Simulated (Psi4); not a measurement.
**MP2, SCS-MP2 and SOS-MP2 from spin components**

System: C₂H₄Cl (SMILES [CH2-]CCl), charge -1, singlet, at the geometry of the source list (a gas-phase anion, which may not be bound at this level). Level: MP2/def2-SVP (Psi4). Sums are taken with unrounded values, so a last digit can differ.

The Psi4 input:
```
memory 2 GB

molecule mol {
-1 1
  C    -0.524401    0.298022    0.000000
  C     0.981426    0.138218    0.000000
  Cl   -1.347954   -1.289584    0.000000
  H    -0.869380    0.832035    0.885248
  H    -0.869380    0.832035   -0.885248
  H     1.314845   -0.405364    0.885398
  H     1.314845   -0.405364   -0.885398
}

set basis def2-svp
set reference rhf
set freeze_core true

energy('mp2')
print_variables()
```

It gave an SCF energy of -537.260623 Eh, a same-spin correlation energy of -0.104057 Eh and an opposite-spin one of -0.324314 Eh.

Problem. Work out the MP2, SCS-MP2 (6/5 and 1/3) and SOS-MP2 (1.3 and 0) correlation and total energies.

Solution. MP2: -0.324314 + (-0.104057) = -0.428371 Eh, total -537.688994 Eh, as the program printed. SCS-MP2: 1.2 × (-0.324314) + (-0.104057)/3 = -0.423862 Eh, total -537.684485 Eh. SOS-MP2: 1.3 × (-0.324314) = -0.421608 Eh, total -537.682231 Eh. Opposite spins carry 76 % of the MP2 correlation; same-spin pairs are already kept apart by exchange.
